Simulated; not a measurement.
Input file:

```yaml
crystal:
  periodic: [false, false, false]
  atoms:
    - {symbol: Ga, position_ang: [0.064568, 0.023749, 2.587041]}
    - {symbol: Al, position_ang: [-0.100306, 0.032123, -0.892365]}
    - {symbol: N, position_ang: [-0.023685, -0.000301, 0.760155]}
    - {symbol: H, position_ang: [0.059423, -0.055571, -2.454831]}
basis:
  gaussian: {orbitals: STO-3G}
magnetization: {spin_polarized: true, initial_magnetization: 0}
hamiltonian: {xc: {name: PBE0}}
correlation: {method: ccsdt_q, electrons: all}
scf: {lower_state_search: light}
```

```sh
$ dft run in.yaml --threads 1 --pin off --events-out ev --progress --plain --max-ram 2393MiB
```

Log:

```
479 factors; integrals over basis functions are off by at most 3.5e-8 eV
mean field evaluation 1: about -58544.7914 eV, gradient 2.2e2 eV
mean field evaluation 2: about -58544.8275 eV, gradient 2.2e2 eV
mean field evaluation 4: about -58178.0795 eV, gradient 1.6e2 eV
mean field evaluation 8: about -59540.3112 eV, gradient 6.6e1 eV
mean field evaluation 16: about -59753.2084 eV, gradient 7.1e-1 eV
mean field evaluation 32: about -59754.3352 eV, gradient 2.5e-2 eV
mean field evaluation 64: about -59754.2879 eV, gradient 1.4e0 eV
mean field evaluation 96: about -59754.3282 eV, gradient 6.3e-1 eV
mean field evaluation 128: about -59396.1366 eV, gradient 1.0e2 eV
mean field -59754.33531463 eV, -2195.9313198694 hartree, gradient 4.1e-8 eV, S^2 0.793946; 7 other end points of the search recorded, 0 dependent functions left out
reference -59706.91928895 eV, -2194.1888130656 hartree; 26, 26 occupied and 7, 7 virtual orbitals, 479 factors
second order -5.30934185 eV of doubles, -0.81154230 eV of singles
Error: with its amplitudes the run needs 3.22 GiB of memory by its plan, which may be too low or too high, and 2.33 GiB are given
refused for memory
```

The run gave no result to rely on (out of memory).

Ran on 1 thread of Arm Neoverse V2, shared host: 1.7 min wall, 1.3 GiB peak host memory.
